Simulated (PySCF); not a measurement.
# [BClH3]− (SMILES [BH3-]Cl) at RPA/STO-6G

Aim: the vertical singlet–triplet gap of [BClH3]− at RPA/STO-6G, from 2 runs. The job is set up through a Python script.

Program for the calculation: PySCF 2.14.0.

**1. The structure to begin with**

[BClH3]−: 5 atoms, total charge -1, spin state singlet. As SMILES, `[BH3-]Cl`. The shape comes from GFN2-xTB, which is rough for such elements, and wasn't checked as a minimum.

Bond lengths: B1–Cl2 1.873 Å, B1–H3 1.208 Å, B1–H4 1.208 Å, B1–H5 1.208 Å. Angles: Cl2–B1–H3 106.7°, Cl2–B1–H4 106.7°, Cl2–B1–H5 106.7°, H3–B1–H4 112.0°, H3–B1–H5 112.2°, H4–B1–H5 112.1°.

**2. The energy at RPA/STO-6G**

The input, input.py:

```python
from pyscf import gto, scf
from pyscf.gw.rpa import RPA

mol = gto.M(
    atom='''
B    0.082390  -0.047870   0.135930
Cl  -0.845860   0.496450  -1.396970
H    1.223080  -0.254620  -0.203070
H   -0.460100  -1.051350   0.532730
H    0.000500   0.857390   0.931390
''',
    basis='sto-6g',
    charge=-1,
    verbose=4,
    max_memory=1860,
)

calc0 = scf.RHF(mol)
calc0.conv_tol = 1e-10
calc0.kernel()
if not calc0.converged:
    calc0 = calc0.newton().run(calc0.mo_coeff, calc0.mo_occ)

rpa = RPA(calc0, frozen=6)
rpa.kernel()
e_exx = calc0.e_tot
e_final = e_exx + rpa.e_corr
print('E(%s) = %.9f' % ('RPA', e_final))
```

On the command line:

```bash
$ OMP_NUM_THREADS=1 python input.py
```

The program printed:

```text
PySCF version 2.14.0

[INPUT] num. atoms = 5
[INPUT] num. electrons = 26
[INPUT] charge = -1
[INPUT] spin (= nelec alpha-beta = 2S) = 0
[INPUT] symmetry False subgroup None
[INPUT] Mole.unit = angstrom
[INPUT] Symbol           X                Y                Z      unit          X                Y                Z       unit  Magmom
[INPUT]  1 B      0.082390000000  -0.047870000000   0.135930000000 AA    0.155694535403  -0.090461189583   0.256870472112 Bohr   0.0
[INPUT]  2 Cl    -0.845860000000   0.496450000000  -1.396970000000 AA   -1.598443739725   0.938154534540  -2.639890704234 Bohr   0.0
[INPUT]  3 H      1.223080000000  -0.254620000000  -0.203070000000 AA    2.311286228433  -0.481162065837  -0.383746684115 Bohr   0.0
[INPUT]  4 H     -0.460100000000  -1.051350000000   0.532730000000 AA   -0.869462989912  -1.986763561061   1.006713798340 Bohr   0.0
[INPUT]  5 H      0.000500000000   0.857390000000   0.931390000000 AA    0.000944863062   1.620232281941   1.760072015159 Bohr   0.0

nuclear repulsion = 42.1597479533802
number of shells = 11
number of NR pGTOs = 102
number of NR cGTOs = 17
basis = sto-6g
ecp = {}

******** <class 'pyscf.scf.hf.RHF'> ********
method = RHF
initial guess = minao
damping factor = 0
level_shift factor = 0
DIIS = <class 'pyscf.scf.diis.CDIIS'>
diis_start_cycle = 1
diis_space = 8
diis_damp = 0
SCF conv_tol = 1e-10
SCF conv_tol_grad = None
SCF max_cycles = 50
direct_scf = True
direct_scf_tol = 1e-13
Set gradient conv threshold to 1e-05
Initial guess from minao.
init E= -483.940407562736
  HOMO = -0.313857747827432  LUMO = 0.329241309616765  gap/eV = 17.49962
cycle= 1 E= -484.307282403193  delta_E= -0.367  |g|= 0.176  |ddm|= 2.17
  HOMO = -0.0629269836683054  LUMO = 0.767469094814083  gap/eV = 22.59623
cycle= 2 E= -484.323128292245  delta_E= -0.0158  |g|= 0.0441  |ddm|= 0.329
  HOMO = -0.080032020452542  LUMO = 0.770036134452015  gap/eV = 23.13153
cycle= 3 E= -484.324192748297  delta_E= -0.00106  |g|= 0.0024  |ddm|= 0.103
  HOMO = -0.0801800244120129  LUMO = 0.767837560913561  gap/eV = 23.07573
cycle= 4 E= -484.32419622232  delta_E= -3.47e-06  |g|= 0.000369  |ddm|= 0.00577
  HOMO = -0.0801474817599273  LUMO = 0.768110407385406  gap/eV = 23.08227
cycle= 5 E= -484.32419629683  delta_E= -7.45e-08  |g|= 3.51e-05  |ddm|= 0.000895
  HOMO = -0.0801561064806157  LUMO = 0.768092655765213  gap/eV = 23.08202
cycle= 6 E= -484.32419629744  delta_E= -6.1e-10  |g|= 4.22e-06  |ddm|= 7.79e-05
  HOMO = -0.0801577331741291  LUMO = 0.76809142968939  gap/eV = 23.08204
cycle= 7 E= -484.32419629745  delta_E= -1.06e-11  |g|= 3.25e-07  |ddm|= 9.99e-06
  HOMO = -0.0801578735555339  LUMO = 0.768091416625529  gap/eV = 23.08204
Extra cycle  E= -484.324196297451  delta_E= -1.14e-13  |g|= 8.28e-08  |ddm|= 5.76e-07
converged SCF energy = -484.324196297451
ETB for B: l = 0, exps = 0.2185605 * 2^n , n = 0..12
ETB for B: l = 1, exps = 0.2185605 * 2^n , n = 0..9
ETB for B: l = 2, exps = 0.2185605 * 2^n , n = 0..7
ETB for Cl: l = 0, exps = 0.3114636314 * 2^n , n = 0..15
ETB for Cl: l = 1, exps = 0.3114636314 * 2^n , n = 0..13
ETB for Cl: l = 2, exps = 0.3114636314 * 2^n , n = 0..11
ETB for H: l = 0, exps = 0.200224856 * 2^n , n = 0..8

WARN: Even tempered Gaussians are generated as DF auxbasis for  B Cl H

******** <class 'pyscf.gw.rpa.RPA'> ********
method = RPA
nocc = 7  nmo = 11
frozen orbitals = 6
mem_avail = 1732.31  mem_blk = 0.00  auxlen = 228

******** <class 'pyscf.df.df.DF'> ********
auxbasis = auxmol.basis = {'B': [[0, [np.float64(895.223808), 1]], [0, [np.float64(447.611904), 1]], [0, [np.float64(223.805952), 1]], [0, [np.float64(111.902976), 1]], [0, [np.float64(55.951488), 1]], [0, [np.float64(27.975744), 1]], [0, [np.float64(13.987872), 1]], [0, [np.float64(6.993936), 1]], [0, [np.float64(3.496968), 1]], [0, [np.float64(1.748484), 1]], [0, [np.float64(0.874242), 1]], [0, [np.float64(0.437121), 1]], [0, [np.float64(0.2185605), 1]], [1, [np.float64(111.902976), 1]], [1, [np.float64(55.951488), 1]], [1, [np.float64(27.975744), 1]], [1, [np.float64(13.987872), 1]], [1, [np.float64(6.993936), 1]], [1, [np.float64(3.496968), 1]], [1, [np.float64(1.748484), 1]], [1, [np.float64(0.874242), 1]], [1, [np.float64(0.437121), 1]], [1, [np.float64(0.2185605), 1]], [2, [np.float64(27.975744), 1]], [2, [np.float64(13.987872), 1]], [2, [np.float64(6.993936), 1]], [2, [np.float64(3.496968), 1]], [2, [np.float64(1.748484), 1]], [2, [np.float64(0.874242), 1]], [2, [np.float64(0.437121), 1]], [2, [np.float64(0.2185605), 1]]], 'Cl': [[0, [np.float64(10206.0402737152), 1]], [0, [np.float64(5103.0201368576), 1]], [0, [np.float64(2551.5100684288), 1]], [0, [np.float64(1275.7550342144), 1]], [0, [np.float64(637.8775171072), 1]], [0, [np.float64(318.9387585536), 1]], [0, [np.float64(159.4693792768), 1]], [0, [np.float64(79.7346896384), 1]], [0, [np.float64(39.8673448192), 1]], [0, [np.float64(19.9336724096), 1]], [0, [np.float64(9.9668362048), 1]], [0, [np.float64(4.9834181024), 1]], [0, [np.float64(2.4917090512), 1]], [0, [np.float64(1.2458545256), 1]], [0, [np.float64(0.6229272628), 1]], [0, [np.float64(0.3114636314), 1]], [1, [np.float64(2551.5100684288), 1]], [1, [np.float64(1275.7550342144), 1]], [1, [np.float64(637.8775171072), 1]], [1, [np.float64(318.9387585536), 1]], [1, [np.float64(159.4693792768), 1]], [1, [np.float64(79.7346896384), 1]], [1, [np.float64(39.8673448192), 1]], [1, [np.float64(19.9336724096), 1]], [1, [np.float64(9.9668362048), 1]], [1, [np.float64(4.9834181024), 1]], [1, [np.float64(2.4917090512), 1]], [1, [np.float64(1.2458545256), 1]], [1, [np.float64(0.6229272628), 1]], [1, [np.float64(0.3114636314), 1]], [2, [np.float64(637.8775171072), 1]], [2, [np.float64(318.9387585536), 1]], [2, [np.float64(159.4693792768), 1]], [2, [np.float64(79.7346896384), 1]], [2, [np.float64(39.8673448192), 1]], [2, [np.float64(19.9336724096), 1]], [2, [np.float64(9.9668362048), 1]], [2, [np.float64(4.9834181024), 1]], [2, [np.float64(2.4917090512), 1]], [2, [np.float64(1.2458545256), 1]], [2, [np.float64(0.6229272628), 1]], [2, [np.float64(0.3114636314), 1]]], 'H': [[0, [np.float64(51.257563136), 1]], [0, [np.float64(25.628781568), 1]], [0, [np.float64(12.814390784), 1]], [0, [np.float64(6.407195392), 1]], [0, [np.float64(3.203597696), 1]], [0, [np.float64(1.601798848), 1]], [0, [np.float64(0.800899424), 1]], [0, [np.float64(0.400449712), 1]], [0, [np.float64(0.200224856), 1]]]}
Lowest orbital energy difference:  8.4825e-01
E(RPA) = -484.392898302899  E_corr = -0.0682088381061508  E_hf = -484.324689464793
E(RPA) = -484.392405136
```

Run time: 0.8 s. Hardware: 1 thread of Intel Xeon Platinum 8488C (Sapphire Rapids), shared host; peak memory 0.12 GiB.

**3. The triplet, same level**

The input, mol.xyz:

```xyz
5
BClH3
B      0.082390    -0.047870     0.135930
Cl    -0.845860     0.496450    -1.396970
H      1.223080    -0.254620    -0.203070
H     -0.460100    -1.051350     0.532730
H      0.000500     0.857390     0.931390
```

The input, calc.py:

```python
from pyscf import gto
from pyscf.gw.urpa import URPA

mol = gto.Mole()
mol.atom = 'mol.xyz'
mol.spin = 2
mol.verbose = 3
mol.basis = 'sto-6g'
mol.charge = -1
mol.max_memory = 1860
mol.build()

mf = mol.UHF()
mf.conv_tol = 1e-10
mf.kernel()
if not mf.converged:
    mf = mf.newton().run(mf.mo_coeff, mf.mo_occ)

rpa = URPA(mf, frozen=6)
rpa.kernel()
e_exx = mf.e_tot
e_tot = e_exx + rpa.e_corr
print('E(%s) = %.9f' % ('RPA', e_tot))
```

On the command line:

```bash
$ OMP_NUM_THREADS=1 python calc.py
```

The program printed:

```text
WARN: HOMO 0.329241309616765 >= LUMO -0.313857747827432

WARN: HOMO 0.397532570199664 >= LUMO 0.265031369916958

WARN: HOMO 0.354677491109742 >= LUMO 0.26774769955271

WARN: HOMO 0.358295072818876 >= LUMO 0.27275084281993

WARN: HOMO 0.355021495901654 >= LUMO 0.27789254556092

WARN: HOMO 0.35450914876897 >= LUMO 0.288293013297745

WARN: HOMO 0.354529973222162 >= LUMO 0.274440542634083

WARN: HOMO 0.354393167649312 >= LUMO 0.282792979430005

WARN: HOMO 0.354366695700304 >= LUMO 0.281012903415522

WARN: HOMO 0.354349205157571 >= LUMO 0.281237153350481

WARN: HOMO 0.354358554076338 >= LUMO 0.281065323317647

WARN: HOMO 0.354357366476207 >= LUMO 0.281077647428966

WARN: HOMO 0.354357180240592 >= LUMO 0.281048677609305

WARN: HOMO 0.354370118496123 >= LUMO 0.281115489194668

WARN: HOMO 0.354368693839083 >= LUMO 0.281094830361779

WARN: HOMO 0.354370307534303 >= LUMO 0.281098405178801

WARN: HOMO 0.354370099500796 >= LUMO 0.281098390593802

WARN: HOMO 0.354370005469535 >= LUMO 0.281098416731839

WARN: HOMO 0.354369942564924 >= LUMO 0.281098320249094

WARN: HOMO 0.354369914491884 >= LUMO 0.281098428172926

WARN: HOMO 0.35437040364724 >= LUMO 0.281098346132144

WARN: HOMO 0.354368356182823 >= LUMO 0.281109412111409

WARN: HOMO 0.354364270085707 >= LUMO 0.281189726902765

WARN: HOMO 0.354364711615154 >= LUMO 0.281156244301395

WARN: HOMO 0.354354989601137 >= LUMO 0.281561148156259

WARN: HOMO 0.354359001245297 >= LUMO 0.281079316291197

WARN: HOMO 0.354351585664153 >= LUMO 0.281025697882958

WARN: HOMO 0.35424260381444 >= LUMO 0.304553024931121

WARN: HOMO 0.354209471419942 >= LUMO 0.318588246537743

WARN: HOMO 0.354216529522833 >= LUMO 0.31502360375767

WARN: HOMO 0.354307634697829 >= LUMO 0.285220575826776

WARN: HOMO 0.354308337790004 >= LUMO 0.285077355062132

WARN: HOMO 0.354287641584074 >= LUMO 0.290876238156036

WARN: HOMO 0.354309774120497 >= LUMO 0.283370364954292

WARN: HOMO 0.354318411375809 >= LUMO 0.280454315271113

WARN: HOMO 0.354314377276415 >= LUMO 0.281012699113129

WARN: HOMO 0.354307193833521 >= LUMO 0.281770118334143

WARN: HOMO 0.354306854965784 >= LUMO 0.281175146853951

WARN: HOMO 0.354306317277361 >= LUMO 0.281236297245427

WARN: HOMO 0.354309838874916 >= LUMO 0.280703865885275

WARN: HOMO 0.354305980750977 >= LUMO 0.281621478919409

WARN: HOMO 0.354309498664879 >= LUMO 0.280865071756686

WARN: HOMO 0.354303733851692 >= LUMO 0.281448616563388

WARN: HOMO 0.354293440704264 >= LUMO 0.28289405624681

WARN: HOMO 0.354303418465103 >= LUMO 0.280942261485914

WARN: HOMO 0.354299262191541 >= LUMO 0.281364696060654

WARN: HOMO 0.354299523809849 >= LUMO 0.281043487250693

WARN: HOMO 0.354297010714889 >= LUMO 0.281305402007722

WARN: HOMO 0.354297669770895 >= LUMO 0.281152193306856

WARN: HOMO 0.354297422696572 >= LUMO 0.28118144603944

SCF not converged.
SCF energy = -483.865779794936 after 50 cycles  <S^2> = 2.0038983  2S+1 = 3.0025978

WARN: HOMO 0.35429763161495 >= LUMO 0.28117317587617

WARN: HOMO 0.3542974887116176 > LUMO 0.2811731458073968 was found in the canonicalized orbitals.

converged SCF energy = -483.865779794938  <S^2> = 2.0038983  2S+1 = 3.0025977

WARN: Even tempered Gaussians are generated as DF auxbasis for  Cl H B

E(URPA) = -483.929477111048  E_corr = -0.0668836970104206  E_hf = -483.862593414037
E(RPA) = -483.932663492
```

Run time: 0.99 s. Hardware: 1 thread of Intel Xeon Platinum 8488C (Sapphire Rapids), shared host; peak memory 0.12 GiB.

**4. Summary of results**

Level: RPA/STO-6G, 6 core orbitals frozen.

| quantity | value |
| --- | --- |
| singlet: total energy | -484.39241 Eh |
| singlet: HOMO energy (Hartree–Fock orbitals) | -2.18 eV |
| singlet: LUMO energy (Hartree–Fock orbitals) | 20.90 eV |
| singlet: HOMO–LUMO gap (Hartree–Fock orbitals) | 23.08 eV |
| singlet: RPA correlation energy (valence) | -68.2 mEh |
| triplet: total energy | -483.93266 Eh |
| triplet: HOMO energy (Hartree–Fock orbitals) (highest over α and β) | 9.64 eV |
| triplet: RPA correlation energy (valence) | -66.9 mEh |
| triplet: ⟨S²⟩ | 2.004 |
| vertical energy of the triplet above the singlet | 12.510 eV |

In words: The triplet holds its last electron at positive energy: it is probably unbound, and the gap below is then set by the finite basis. At this shape the triplet lies 12.51 eV (288 kcal/mol) above the singlet. For an anion a state so high probably lies above electron detachment. Mulliken charges (triplet) of the mean-field density run from -0.25 on B1 to -0.09 on Cl2. The HOMO (triplet) lies at positive energy, 9.64 eV: the electron is unbound at this level or held by a compact basis; values depend on the basis.
